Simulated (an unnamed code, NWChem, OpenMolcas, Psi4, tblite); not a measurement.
## Ligand exchange: CBrF3 + ClF → CClF3 + BrF

Gas-phase species: CBrF3 `FC(F)(F)Br`, singlet; ClF (chlorine monofluoride), singlet; CClF3 `FC(F)(F)Cl`, singlet; BrF, singlet. The partners trade Br for Cl: C–Br and F–Cl bonds give way to C–Cl and F–Br.

Shapes, held fixed at every level: PBE0-D4/def2-TZVP. Programs: unnamed code, NWChem 7.3.0, OpenMolcas 26.06, Psi4 1.11, tblite 0.8.0. A level may come from different programs for different species; with the same settings they agree closely. The zero-point and thermal change to 298 K, harmonic and unscaled (PBE0-D4/def2-TZVP), is +0.4 kJ/mol.

```tsv
level	kind	ΔH(298 K) (kJ/mol)
GFN1-xTB	semi-empirical	-22.1
HF/STO-3G	Hartree–Fock	-33.7
HF/3-21G	Hartree–Fock	-53.0
HF/def2-SVP	Hartree–Fock	-74.6
B3LYP/6-31G* (spherical functions)	global hybrid	-58.8
PBE0/def2-SVP	global hybrid	-68.6
```

PBE0/def2-SVP gives ΔH(298 K) = -68.6 kJ/mol; the levels span -74.6 to -22.1. The median of the levels is -55.9. No measured value is set beside it here. Relativity is left out for Br. PBE0/def2-SVP lies outside the range of the other correlated levels here, so it shouldn't be taken on trust. Rows in sets without polarisation functions are far from converged.
